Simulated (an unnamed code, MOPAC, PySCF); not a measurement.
System: methylenecyclopropane, C₄H₆ (charge 0, singlet). SMILES: C=C1CC1
Geometry: optimised at B3LYP-D3(BJ)/def2-TZVP (unnamed code).

Unscaled harmonic wavenumbers (cm⁻¹) in rising order, each level at the stationary point that it reaches from this structure (no distance between atoms moves by over 0.3 Å); the order of modes can differ between levels, and a negative number is imaginary. B3LYP-D3(BJ)/def2-TZVP (PySCF, at the structure above): 294, 357, 622, 742, 756, 904, 926, 961, 1036, 1063, 1077, 1099, 1148, 1168, 1449, 1453, 1488, 1833, 3108, 3109, 3128, 3176, 3189, 3206.

AM1 (MOPAC): 349, 359, 579, 799, 886, 888, 963, 1034, 1052, 1109, 1140, 1182, 1204, 1306, 1406, 1423, 1480, 2116, 3126, 3145, 3166, 3187, 3196, 3207. Zero-point energy 54.8 against 53.3 kcal/mol; where all levels lie over 400 cm⁻¹, the wavenumbers are on average 1.035 times those of B3LYP-D3(BJ)/def2-TZVP.

PM3 (MOPAC): 354, 363, 590, 814, 853, 874, 900, 979, 1042, 1085, 1118, 1140, 1213, 1231, 1333, 1390, 1454, 2094, 3074, 3088, 3124, 3124, 3133, 3139. Zero-point energy 53.6 against 53.3 kcal/mol; where all levels lie over 400 cm⁻¹, the wavenumbers are on average 1.012 times those of B3LYP-D3(BJ)/def2-TZVP.

HF/3-21G (unnamed code): 380, 398, 699, 765, 842, 951, 1071, 1080, 1102, 1198, 1241, 1243, 1277, 1283, 1599, 1605, 1637, 1986, 3302, 3307, 3309, 3380, 3382, 3395. Zero-point energy 57.8 against 53.3 kcal/mol; where all levels lie over 400 cm⁻¹, the wavenumbers are on average 1.093 times those of B3LYP-D3(BJ)/def2-TZVP.

B3LYP/6-31G* (unnamed code): 294, 352, 622, 750, 762, 909, 915, 970, 1052, 1077, 1083, 1109, 1154, 1180, 1471, 1478, 1513, 1851, 3120, 3121, 3148, 3187, 3200, 3224. Zero-point energy 53.7 against 53.3 kcal/mol; where all levels lie over 400 cm⁻¹, the wavenumbers are on average 1.008 times those of B3LYP-D3(BJ)/def2-TZVP.
